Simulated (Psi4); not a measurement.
# HF/6-31G(d) (spherical functions) run of C4H8 (1-butene)

What is the vertical singlet–triplet gap of C4H8 (1-butene) at HF/6-31G* (spherical functions)? 

The results are computed with Psi4 1.11.

2 further runs of the same task are left out: 2 set aside as unsound or not needed.

**1. The molecule**

C4H8: 12 atoms, total charge 0, spin state singlet. As SMILES, `C=CCC`. Geometry: relaxed at PBE0-D4/def2-TZVP. This is one conformer, not always the lowest.

Bond lengths: C1–C2 1.325 Å, C2–C3 1.492 Å, C3–C4 1.525 Å, C1–H5 1.086 Å, C1–H6 1.084 Å, C2–H7 1.090 Å, C3–H8 1.094 Å, C3–H9 1.097 Å, C4–H10 1.093 Å, C4–H11 1.092 Å, C4–H12 1.092 Å. Some angles: C1–C2–C3 125.3°, C2–C3–C4 112.5°, C1–C2–H7 118.9°, C3–C2–H7 115.8°, C2–C1–H5 121.3°, C2–C1–H6 121.7°, C2–C3–H8 109.5°, C2–C3–H9 109.0°, C4–C3–H8 110.2°, C4–C3–H9 108.9°.

**2. Energy and gradient at HF/6-31G(d) (spherical functions)**

Contents of c4h8.xyz:

```xyz
12
C4H8
C     -0.102800     1.905000     0.560800
C      0.327700     0.889700    -0.174300
C     -0.446000    -0.352500    -0.465500
C      0.258200    -1.608200     0.036200
H     -1.092900     1.899200     1.007100
H      0.512900     2.778300     0.742300
H      1.330000     0.935100    -0.599700
H     -1.442300    -0.274800    -0.019600
H     -0.593000    -0.436900    -1.549400
H      1.253200    -1.704600    -0.406500
H      0.380200    -1.579000     1.121300
H     -0.308300    -2.506700    -0.218800
```

Contents of run_ase.py:

```python
import numpy as np
from ase.calculators.psi4 import Psi4
from ase.io import read

a = read('c4h8.xyz')
calc = Psi4(atoms=a, method='hf', basis='6-31G*', memory='1600MB', num_threads=1, charge=0, multiplicity=1, label='c4h8', reference='rhf')
calc.psi4.set_options({'puream': True, 'e_convergence': 1e-09, 'd_convergence': 1e-08, 'scf_type': 'pk'})
a.calc = calc

forces = a.get_forces()
print(f'energy: {a.get_potential_energy():.6f} eV')
print('forces / eV A^-1')
print(np.round(forces, 5))
```

Started as:

```
python run_ase.py
```

c4h8.dat, cut to the lines that bear on the results:

```text
[...]
  Running in c1 symmetry.
[...]
  Nuclear repulsion =  117.580101092831953
[...]
  Multiplicity = 1
[...]
  Nalpha       = 16
  Nbeta        = 16
[...]
    Number of basis functions: 72
[...]
   @RHF iter   1:  -156.00861681713982   -7.83187e-01   5.14085e-03 ADIIS/DIIS
[...]
   @RHF iter  11:  -156.10479761766166   -8.89600e-12   7.53623e-09 DIIS
[...]
    Orbital Energies [Eh]
    ---------------------
    Doubly Occupied:
       1A    -11.225262     2A    -11.220551     3A    -11.213090
       4A    -11.211337     5A     -1.079399     6A     -0.986965
       7A     -0.853409     8A     -0.751181     9A     -0.640002
      10A     -0.604255    11A     -0.583263    12A     -0.531970
      13A     -0.516676    14A     -0.483555    15A     -0.472296
      16A     -0.354835
[...]
  @RHF Final Energy:  -156.10479761766166
   => Energetics <=
    Nuclear Repulsion Energy =            117.5801010928319528
    One-Electron Energy =                -441.9137065780744251
    Two-Electron Energy =                 168.2288078675807981
    Total Energy =                       -156.1047976176616601
[...]
 Multipole Moments:
 ------------------------------------------------------------------------------------
     Multipole            Electronic (a.u.)      Nuclear  (a.u.)        Total (a.u.)
 ------------------------------------------------------------------------------------
 L = 1.  Multiply by 2.5417464519 to convert [e a0] to [Debye]
 Dipole X            :          0.0309887           -0.0276111            0.0033776
 Dipole Y            :          1.9477714           -2.0526920           -0.1049207
 Dipole Z            :         -0.1818326            0.1302698           -0.0515629
 Magnitude           :                                                    0.1169551
[...]
  -Total Gradient:
     Atom            X                  Y                   Z
    ------   -----------------  -----------------  -----------------
       1       -0.000656434947     0.002139724542     0.001663803432
       2       -0.007358937762    -0.012993086919    -0.004165252247
       3        0.010724337404     0.002422075376     0.006571168006
       4       -0.003885922331     0.007276974465    -0.003312714706
       5       -0.006357350541    -0.000877122722     0.002405147261
       6        0.004017150807     0.004949148078     0.000831042369
       7        0.006486969291    -0.000141224893    -0.002675772514
       8       -0.005034639468     0.001117885379     0.002417830004
       9       -0.000364271092    -0.000262219546    -0.005447823417
      10        0.004445802375    -0.000142337362    -0.001888007853
      11        0.000551248974     0.000413112114     0.004826057605
      12       -0.002567952709    -0.003902928511    -0.001225477939
[...]
```

On the terminal:

```text
energy: -4247.827908 eV
forces / eV A^-1
[[ 0.03376 -0.11003 -0.08556]
 [ 0.37841  0.66813  0.21419]
 [-0.55147 -0.12455 -0.3379 ]
 [ 0.19982 -0.3742   0.17035]
 [ 0.32691  0.0451  -0.12368]
 [-0.20657 -0.2545  -0.04273]
 [-0.33357  0.00726  0.13759]
 [ 0.25889 -0.05748 -0.12433]
 [ 0.01873  0.01348  0.28014]
 [-0.22861  0.00732  0.09709]
 [-0.02835 -0.02124 -0.24817]
 [ 0.13205  0.2007   0.06302]]
```

Run time: 5.4 s. Hardware: 1 thread of Intel Xeon Platinum 8375C at 2.90GHz (Ice Lake), shared host; peak memory 0.25 GiB.

**3. The triplet**

Contents of calc.in:

```
memory 1600 mb

molecule geom {
  0 3
  C     -0.19426385     3.59992827     1.05975841
  C      0.61926325     1.68128933    -0.32937926
  C     -0.84281785    -0.66612846    -0.87966751
  C      0.48792729    -3.03905755     0.06840809
  H     -2.06528168     3.58896786     1.90314318
  H      0.96924053     5.25022609     1.40274370
  H      2.51333575     1.76708290    -1.13326876
  H     -2.72555199    -0.51929674    -0.03703863
  H     -1.12060759    -0.82562134    -2.92794166
  H      2.36820478    -3.22122715    -0.76817367
  H      0.71847387    -2.98387755     2.11894990
  H     -0.58260256    -4.73697648    -0.41347208
  units bohr
  symmetry c1
  no_reorient
  no_com
}

set basis 6-31G*
set reference uhf
set puream true
set e_convergence 1e-09
set d_convergence 1e-08
set scf_type pk
set maxiter 200

e_tot, wfn = gradient('hf', return_wfn=True)
print_variables()
```

Started as:

```
psi4 -i calc.in -o calc.out -n 1
```

calc.out, cut to the lines that bear on the results:

```text
[...]
  Running in c1 symmetry.
[...]
  Nuclear repulsion =  117.580101145609092
[...]
  Multiplicity = 3
[...]
  Nalpha       = 17
  Nbeta        = 15
[...]
    Number of basis functions: 72
[...]
   @UHF iter   1:  -155.82665813838986   -6.01229e-01   5.41896e-03 ADIIS/DIIS
[...]
   @UHF iter  15:  -155.97463412342640   -3.24007e-12   7.61636e-09 DIIS
[...]
   @S^2 Observed:                2.021277938E+00
[...]
  @UHF Final Energy:  -155.97463412342640
   => Energetics <=
    Nuclear Repulsion Energy =            117.5801011456090919
    One-Electron Energy =                -441.7807277153384575
    Two-Electron Energy =                 168.2259924463029677
    Total Energy =                       -155.9746341234263980
  UHF NO Occupations:
  HONO-2 :   15  A 1.9955417
  HONO-1 :   16  A 1.0000000
[...]
  -Total Gradient:
     Atom            X                  Y                   Z
    ------   -----------------  -----------------  -----------------
       1        0.076956573773    -0.171754186793    -0.125608972885
       2       -0.086963568543     0.161276588361     0.125000204511
       3        0.006060256223    -0.004105416564     0.004898531366
       4       -0.002864707593     0.009501018091    -0.003232916027
       5       -0.007772081197    -0.002629018673     0.002092193714
       6        0.006156800726     0.005156813440    -0.000117865666
       7        0.007633012812     0.001514270505    -0.002603991293
       8       -0.003821269347     0.002122627750     0.002254021021
       9        0.001688186069     0.001781225831    -0.004042493478
      10        0.004933212580    -0.000720668536    -0.001879573759
      11        0.000423484527     0.000794071954     0.004617401658
      12       -0.002429900029    -0.002937325365    -0.001376539164
[...]
```

Wall time 4.8 s (1 thread of Intel Xeon Platinum 8375C at 2.90GHz (Ice Lake), shared host); peak memory 0.24 GiB.

**4. What came out**

Level: HF/6-31G* (spherical functions).

| quantity | value |
| --- | --- |
| singlet: total energy | -156.10480 Eh |
| singlet: dipole moment | 0.30 D |
| singlet: HOMO energy | -9.66 eV |
| singlet: LUMO energy | 5.07 eV |
| singlet: HOMO–LUMO gap | 14.73 eV |
| singlet: largest force on an atom | 0.797 eV/Å |
| triplet: total energy | -155.97463 Eh |
| triplet: dipole moment | 0.06 D |
| triplet: HOMO energy (highest over α and β) | -6.04 eV |
| triplet: LUMO energy (lowest over α and β) | 1.84 eV |
| triplet: ⟨S²⟩ | 2.021 |
| triplet: largest force on an atom | 11.635 eV/Å |
| vertical energy of the triplet above the singlet | 3.542 eV |

**Reading.** At this shape the triplet lies 3.54 eV (82 kcal/mol) above the singlet. The largest force (singlet) is 0.80 eV/Å: the shape isn't a stationary point for this species at this level.
